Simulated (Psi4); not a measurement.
# CH5AlF− (SMILES [CH3][AlH2-][F]) at HF/3-21G

Aim: the vertical ionisation energy of CH5AlF− at HF/3-21G, from 2 runs. 

The calculation is run with Psi4 1.11.

5 further runs of the same task are left out: 3 that didn't finish, 2 set aside as unsound or not needed.

### 1 The molecule

CH5AlF−: 8 atoms, total charge -1, spin state singlet. SMILES: `[CH3][AlH2-][F]`. Geometry: a GFN2-xTB relaxation, a rough one for these elements and not checked as a minimum.

Bond lengths: C1–Al2 2.053 Å, Al2–F3 1.699 Å, C1–H4 1.100 Å, C1–H5 1.100 Å, C1–H6 1.099 Å, Al2–H7 1.608 Å, Al2–H8 1.608 Å. Some angles: C1–Al2–F3 110.9°, C1–Al2–H7 109.8°, C1–Al2–H8 109.6°, F3–Al2–H7 107.8°, F3–Al2–H8 107.8°, Al2–C1–H4 114.6°, Al2–C1–H5 114.4°, Al2–C1–H6 111.6°, H7–Al2–H8 110.9°, H4–C1–H5 105.2°.

### 2 Energy and gradient at HF/3-21G

job.in

```
memory 1600 MB

molecule mol {
  -1 1
  C
  Al 1 r2
  F 2 r3 1 a3
  H 1 r4 2 a4 3 d4
  H 1 r5 4 a5 2 d5
  H 1 r6 4 a6 5 d6
  H 2 r7 3 a7 1 d7
  H 2 r8 7 a8 3 d8

  r2 = 2.052649
  r3 = 1.698787
  a3 = 110.87424
  r4 = 1.099794
  a4 = 114.60498
  d4 = 59.29225
  r5 = 1.09987
  a5 = 105.18737
  d5 = 126.4988
  r6 = 1.098643
  a6 = 105.1095
  d6 = 110.66272
  r7 = 1.608111
  a7 = 107.80905
  d7 = 120.1833
  r8 = 1.608276
  a8 = 110.94738
  d8 = -117.80745
  symmetry c1
}

set globals {
  basis 3-21G
  puream true
  e_convergence 1e-09
  d_convergence 1e-08
  scf_type pk
}

E, wfn = gradient('scf', return_wfn=True)
oeprop(wfn, 'WIBERG_LOWDIN_INDICES', 'DIPOLE', 'MULLIKEN_CHARGES')
```

Run with:

```
$ psi4 job.in job.out -n 1
```

job.out:

```text
[...]
  Running in c1 symmetry.
[...]
  Nuclear repulsion =  102.351401352483677
[...]
  Multiplicity = 1
[...]
  Nalpha       = 17
  Nbeta        = 17
[...]
    Number of basis functions: 41
[...]
   @RHF iter   1:  -380.03798841554340   -1.24471e+00   1.14205e-02 ADIIS/DIIS
[...]
   @RHF iter  10:  -380.13789101006500   -7.95808e-13   3.88624e-09 DIIS
[...]
    Orbital Energies [Eh]
    ---------------------
    Doubly Occupied:
       1A    -57.816612     2A    -25.842805     3A    -10.941549
       4A     -4.619880     5A     -2.925096     6A     -2.925044
       7A     -2.923767     8A     -1.256777     9A     -0.723934
      10A     -0.405024    11A     -0.353539    12A     -0.352351
      13A     -0.337864    14A     -0.337776    15A     -0.291988
      16A     -0.186440    17A     -0.184913
[...]
  @RHF Final Energy:  -380.13789101006500
   => Energetics <=
    Nuclear Repulsion Energy =            102.3514013524836770
    One-Electron Energy =                -740.1278689225048311
    Two-Electron Energy =                 257.6385765599561637
    Total Energy =                       -380.1378910100650046
[...]
  -Total Gradient:
     Atom            X                  Y                   Z
    ------   -----------------  -----------------  -----------------
       1       -0.000134970943     0.000248219968     0.011126809046
       2       -0.000070284957     0.011878706082     0.011759417563
       3        0.000018681858     0.005291789876    -0.000315946877
       4       -0.001485012712    -0.000760261092    -0.005690980045
       5        0.001628810263    -0.000632106754    -0.005655652309
       6        0.000004969423     0.000336937556    -0.004597233306
       7        0.010692641853    -0.008168346702    -0.003313145876
       8       -0.010654834784    -0.008194938936    -0.003313268198
[...]
 Multipole Moments:
 ------------------------------------------------------------------------------------
     Multipole            Electronic (a.u.)      Nuclear  (a.u.)        Total (a.u.)
 ------------------------------------------------------------------------------------
 L = 1.  Multiply by 2.5417464519 to convert [e a0] to [Debye]
 Dipole X            :         -0.0066118            0.0043390           -0.0022728
 Dipole Y            :         -4.6641192            4.1934503           -0.4706689
 Dipole Z            :          5.0185530           -5.6862326           -0.6676796
 Magnitude           :                                                    0.8169030
[...]
  Mulliken Charges: (a.u.)
   Center  Symbol    Alpha    Beta     Spin     Total
       1     C     3.50537  3.50537  0.00000 -1.01075
       2    AL     5.96740  5.96740  0.00000  1.06520
       3     F     4.80188  4.80188  0.00000 -0.60375
       4     H     0.43600  0.43600  0.00000  0.12799
       5     H     0.43596  0.43596  0.00000  0.12809
       6     H     0.43529  0.43529  0.00000  0.12943
       7     H     0.70907  0.70907  0.00000 -0.41813
       8     H     0.70904  0.70904  0.00000 -0.41808
   Total alpha = 17.00000, Total beta = 17.00000, Total charge = -1.00000
[...]
```

Wall time 2 s (1 thread of Intel Xeon Platinum 8488C (Sapphire Rapids), shared host); peak memory 0.18 GiB.

### 3 Doublet neutral CH5AlF, same level

ch5alf.xyz

```xyz
8
CH5AlF
C     -0.575050     0.862710    -0.276720
Al     0.520040    -0.795690     0.236950
F      1.350130    -0.544330     1.697650
H      0.017080     1.780430    -0.406020
H     -1.363150     1.127360     0.443400
H     -1.096970     0.721520    -1.233110
H      1.612240    -1.100940    -0.903200
H     -0.464320    -2.051050     0.441050
```

job.py

```python
import psi4

psi4.set_memory(1600000000)
psi4.set_num_threads(1)
psi4.set_output_file('run.log', False)

with open('ch5alf.xyz') as f:
    atoms = ''.join(f.readlines()[2:])
mol = psi4.geometry('0 2\n' + atoms + 'symmetry c1')

psi4.set_options({
    'reference': 'uhf',
    'puream': True,
    'e_convergence': 1e-09,
    'd_convergence': 1e-08,
    'scf_type': 'pk',
    'maxiter': 200,
})

result, w = psi4.gradient("scf/3-21G", molecule=mol, return_wfn=True)
psi4.oeprop(w, "WIBERG_LOWDIN_INDICES", "MAYER_INDICES", "LOWDIN_CHARGES")
print('gradient / Eh bohr^-1')
print(result.np.round(6))
print(f'energy = {w.energy():.10f} Eh')
```

Run with:

```
$ python job.py
```

run.log, shortened:

```text
[...]
  Running in c1 symmetry.
[...]
  Nuclear repulsion =  102.351408131466172
[...]
  Multiplicity = 2
[...]
  Nalpha       = 17
  Nbeta        = 16
[...]
    Number of basis functions: 41
[...]
   @UHF iter   1:  -379.87367082945514   -1.08040e+00   1.11925e-02 DIIS/ADIIS
[...]
   @UHF iter  20:  -379.98717966451045    1.70530e-13   3.70714e-09 DIIS
[...]
   @S^2 Observed:                8.168944205E-01
[...]
  @UHF Final Energy:  -379.98717966451045
   => Energetics <=
    Nuclear Repulsion Energy =            102.3514081314661723
    One-Electron Energy =                -732.3883785745787236
    Two-Electron Energy =                 250.0497907786020733
    Total Energy =                       -379.9871796645104496
  UHF NO Occupations:
  HONO-2 :   15  A 1.9996288
  HONO-1 :   16  A 1.9665126
[...]
 Multipole Moments:
 ------------------------------------------------------------------------------------
     Multipole            Electronic (a.u.)      Nuclear  (a.u.)        Total (a.u.)
 ------------------------------------------------------------------------------------
 L = 1.  Multiply by 2.5417464519 to convert [e a0] to [Debye]
 Dipole X            :          4.1565434           -4.3768670           -0.2203236
 Dipole Y            :         -3.3918784            2.6364428           -0.7554357
 Dipole Z            :          3.9093968           -4.8795998           -0.9702030
 Magnitude           :                                                    1.2492075
[...]
  -Total Gradient:
     Atom            X                  Y                   Z
    ------   -----------------  -----------------  -----------------
       1        0.000724129353     0.004792872760     0.006869306512
       2        0.011578528192    -0.082590269194    -0.048396015208
       3        0.005461677946     0.009015055916     0.016003573329
       4       -0.001171807479     0.008343029994    -0.003093425015
       5       -0.007054296656     0.005874540307     0.000232772983
       6       -0.002790600221     0.001962261801    -0.003126657580
       7       -0.013921153476     0.021659195020     0.022837785552
       8        0.007173522341     0.030943313397     0.008672659430
[...]
```

On the terminal:

```text
gradient / Eh bohr^-1
[[ 0.000724  0.004793  0.006869]
 [ 0.011579 -0.08259  -0.048396]
 [ 0.005462  0.009015  0.016004]
 [-0.001172  0.008343 -0.003093]
 [-0.007054  0.005875  0.000233]
 [-0.002791  0.001962 -0.003127]
 [-0.013921  0.021659  0.022838]
 [ 0.007174  0.030943  0.008673]]
energy = -379.9871796645 Eh
```

Wall time 2 s (1 thread of Intel Xeon Platinum 8488C (Sapphire Rapids), shared host); peak memory 0.18 GiB.

### 4 What came out

Level: HF/3-21G.

| quantity | value |
| --- | --- |
| singlet CH5AlF−: total energy | -380.13789 Eh |
| singlet CH5AlF−: HOMO energy | -5.03 eV |
| singlet CH5AlF−: LUMO energy | 9.64 eV |
| singlet CH5AlF−: HOMO–LUMO gap (to an unbound level, set by the basis) | 14.67 eV |
| singlet CH5AlF−: largest force on an atom | 0.860 eV/Å |
| doublet neutral CH5AlF: total energy | -379.98718 Eh |
| doublet neutral CH5AlF: dipole moment | 3.18 D |
| doublet neutral CH5AlF: HOMO energy (highest over α and β) | -10.13 eV |
| doublet neutral CH5AlF: LUMO energy (lowest over α and β) | -3.22 eV |
| doublet neutral CH5AlF: ⟨S²⟩ | 0.817 |
| doublet neutral CH5AlF: largest force on an atom | 4.958 eV/Å |
| vertical detachment energy (to the doublet neutral) | 4.101 eV |

Removing an electron at fixed nuclei costs 4.10 eV (95 kcal/mol). The largest force (singlet CH5AlF−) is 0.86 eV/Å: the shape isn't a stationary point for this species at this level. −ε(HOMO) before ionisation, 5.03 eV, is 0.93 eV above this ionisation energy. Mulliken charges (singlet CH5AlF−) run from -1.01 on C1 to +1.07 on Al2.
